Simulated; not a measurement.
Relaxation path of [SiCl4]+ (multiplicity 2). Method: PBE0/def2-TZVP, unrestricted.

```xyz
5

Cl    -1.2163    -1.1767    -1.0858
Si    -0.0070     0.0053     0.0117
Cl    -0.7798     1.8659     0.0367
Cl     0.1409    -0.7551     1.8661
Cl     1.8623     0.0607    -0.8286
```
Charge +1, spin multiplicity 2.

Energy above the end point at the optimiser's evaluations (trial steps that it rejected included):

```
evaluation | kcal/mol
        1 | ####################### 6.37
        2 | ##################### 5.97
        3 | ##################### 5.92
        4 | ############################## 8.40
        5 | #################### 5.60
        6 | #################### 5.56
        7 | ####################### 6.35
        8 | ############## 3.93
        9 | ####### 2.10
       10 | # 0.33
       11 | # 0.18
       12 | # 0.25
       13 |  0.02
       14 |  0.01
       15 |  0.00
       16 |  0.00
       17 |  0.00
```

Distances along the way (Å):

```
evaluation  Si2–Cl3  Cl1–Si2  Si2–Cl4
----------  -------  -------  -------
1              2.01     2.02     2.01
4              2.07     1.91     2.05
7              2.06     1.94     2.03
10             2.09     1.97     1.96
13             2.09     1.97     1.97
17             2.09     1.97     1.97
```

Outcome: the intended bonds are there, in a shape that is four-coordinate with largest angles of 118° and 113°; minimum (C2v). No other multiplicity that converged ends lower. <S²> = 0.76.
